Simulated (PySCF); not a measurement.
Lewis adducts of Al(H)3. Isolated molecules, 0 K electronic values unless said otherwise. One relaxed conformer stands for each flexible species; it need not be the lowest. Strings in code marks are SMILES.

All values below come from B3LYP-D3(BJ)/def2-TZVP // B3LYP-D3(BJ)/def2-SVP in PySCF 2.14.0. B3LYP has the VWN-RPA correlation part, as in Gaussian. Delta-SCF ions had no search for a lower state. 

A: free base NCH (`C#N`)
B: free base CH3CN (`CC#N`)
C: adduct with pyridine ([Al(H)3(pyridine)])
D: adduct with N(CH3)3 ([Al(H)3(N(CH3)3)])

Problem. Pick the species with the highest HOMO.

Solution. C (-6.90 eV); next is D (-7.17 eV).
